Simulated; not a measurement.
Input (RI-MP2/aug-cc-pVTZ):
A basis named .json is the Basis Set Exchange file of that set.

Input:
```yaml
crystal:
  periodic: [false, false, false]
  atoms:
    - {symbol: C, position_ang: [1.21013508, -0.36745904, -0.00201603]}
    - {symbol: C, position_ang: [0.00594134, 0.57336340, -0.00022751]}
    - {symbol: N, position_ang: [-1.30565618, -0.07401790, 0.00235316]}
    - {symbol: H, position_ang: [2.15083117, 0.18965263, -0.00390203]}
    - {symbol: H, position_ang: [1.20276946, -1.01094548, 0.88157958]}
    - {symbol: H, position_ang: [1.19962331, -1.01161389, -0.88509263]}
    - {symbol: H, position_ang: [0.05020044, 1.22835584, -0.87435923]}
    - {symbol: H, position_ang: [0.05331264, 1.22901704, 0.87324517]}
    - {symbol: H, position_ang: [-1.40535207, -0.67057564, 0.81648160]}
    - {symbol: H, position_ang: [-1.40825028, -0.67119137, -0.81096339]}
basis:
  gaussian:
    orbitals: aug-cc-pVTZ
    fitting: {mean_field: def2-universal-jkfit, correlation: aug-cc-pVTZ-RIFIT.json}
total_charge: 1
magnetization: {spin_polarized: true, initial_magnetization: 1}
correlation: {method: mp2, electrons: outside_noble_gas}
```

Output:

```
Functional definition: HF
integrals: 0.34 GiB planned
353 factors; integrals over basis functions are off by at most 9.3e-1 eV
mean field: 0.83 GiB planned
mean field evaluation 1: about -3641.6103 eV, gradient 3.0e1 eV
mean field evaluation 2: about -3645.4793 eV, gradient 1.2e1 eV
mean field evaluation 4: about -3646.4235 eV, gradient 1.4e0 eV
mean field evaluation 8: about -3646.4808 eV, gradient 1.4e-6 eV
mean field evaluation 16: about -3645.7638 eV, gradient 1.0e1 eV
mean field -3646.48083659 eV, -134.0056990711 hartree, gradient 1.4e-6 eV, S^2 0.761782; 3 other end points of the search recorded, 0 dependent functions left out
3 core orbitals not correlated
640 factors; their error is unknown
reference -3646.48083659 eV, -134.0056990711 hartree; 10, 9 occupied and 286, 287 virtual orbitals, 640 factors
second order -14.47992071 eV of doubles, -0.00000000 eV of singles
Total energy: -3660.96075730 eV, -134.5378263425 hartree
```

This state (charge 1, doublet) is run at the relaxed geometry of the species with charge 0 and multiplicity 1.
